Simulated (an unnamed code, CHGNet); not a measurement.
**1T (CdI2-type) ZrTe2: properties by level of theory**

| level (code) | equilibrium lattice constant a (Å) | lattice parameter c (Å) |
|---|---|---|
| CHGNet-r²SCAN | [?] | 6.143 |
| LDA (unnamed code) | 3.841 | [?] |
| PBE (unnamed code) | [?] | [?] |
| PBEsol (unnamed code) | 3.872 | [?] |
| r²SCAN (unnamed code) | 4.024 | 6.957 |
| HSE06 (unnamed code) | [?] | [?] |

**Question.** Complete the blanks.

**Answer.** 
- CHGNet-r²SCAN, equilibrium lattice constant a (Å): 4.236
- LDA (unnamed code), lattice parameter c (Å): 6.494
- PBE (unnamed code), equilibrium lattice constant a (Å): 3.972
- PBE (unnamed code), lattice parameter c (Å): 7.051
- PBEsol (unnamed code), lattice parameter c (Å): 6.593
- HSE06 (unnamed code), equilibrium lattice constant a (Å): 3.986
- HSE06 (unnamed code), lattice parameter c (Å): 7.064

Caveats: LDA has no dispersion term either, though it tends to give short spacings of layers, chains or molecules (LDA); the cell comes from a level without a dispersion term, which matters for the spacing of layers, chains or molecules (PBE, PBEsol, r²SCAN, HSE06); the cell has another shape than the first-principles one, perhaps another minimum in the same group (CHGNet-r²SCAN); the relaxation could not lower the start's symmetry, so the cell can be a saddle point above a distorted one (CHGNet-r²SCAN, LDA, PBE, PBEsol, r²SCAN, HSE06). The unnamed code's density-functional and Hartree–Fock values are scalar-relativistic unless marked +SOC, with PAW data made under PBE.

The computed numbers hold no vibrational or temperature effects.
